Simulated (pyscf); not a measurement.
**Routes from HC≡C–CH₃ + H₂**

The steps listed break two bonds and form two or three. Each was searched with GFN2-xTB (tblite) first. Single points on ωB97X-D3(BJ)/def2-SVP structures (PySCF, gas phase). Energies: ωB97M-D3(BJ)/def2-TZVP, kJ/mol, from the separated reactants, singlet surface; ΔG‡ with ideal gas, 1 atm, RRHO with modes under 100 cm⁻¹ raised to 100, one conformer, R ln 2 for chiral ones without a mode under 150 cm⁻¹.

```csv
products,type,ΔE‡,ΔE,ΔG‡ 298 K,ΔG‡ 900 K,ν‡ (cm⁻¹)
H₂ + H₂C=C=CH₂,concerted two-bond exchange,206.9,-1.3,235.0,312.1,1964i
cyclic C₃H₄ (SMILES C1=CC1) + H₂,multi-bond step,394.5,+92.2,415.7,485.2,1756i
```

Plain bond fissions and candidates not yet searched are not listed, and one of them may be faster. Each barrier is that of the saddle found; lower ones may exist. The closed-shell reference of the saddle to cyclic C₃H₄ is unstable to symmetry breaking, so treat that barrier with care.
